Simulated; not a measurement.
The multiplicity was assumed; other spin states weren't computed.

B3LYP has the VWN-RPA correlation part, as in Gaussian. 

Cartesian coordinates (Å):
```xyz
19

Ni    -0.0001     0.0000    -0.0001
O      2.0668    -0.0034    -0.2033
H      2.5347     0.8456    -0.0617
H      2.6939    -0.7110     0.0488
O      0.2007     2.0670     0.0009
H     -0.0507     2.6943     0.7086
H      0.0567     2.5342    -0.8481
O      0.0054    -0.1987     2.0672
H      0.7143     0.0536     2.6929
H     -0.8428    -0.0546     2.5359
O     -2.0669     0.0035     0.2031
H     -2.6938     0.7113    -0.0490
H     -2.5349    -0.8454     0.0611
O     -0.2008    -2.0670    -0.0007
H     -0.0566    -2.5337     0.8485
H      0.0504    -2.6948    -0.7081
O     -0.0055     0.1987    -2.0672
H      0.8430     0.0553    -2.5356
H     -0.7139    -0.0544    -2.6930
```
Charge +2, spin multiplicity 3.

Problem. Estimate the highest occupied spin orbital, total energy and charge on the central atom (Mulliken) that B3LYP-D3(BJ)/def2-TZVP // PBE-D3(BJ)/def2-SVP returns for this input.

Solution. 
```yaml
highest_occupied_spin_orbital: -17.06 eV
total_energy: -1966.7295 Ha
charge on the central atom (Mulliken): 0.87 e
```
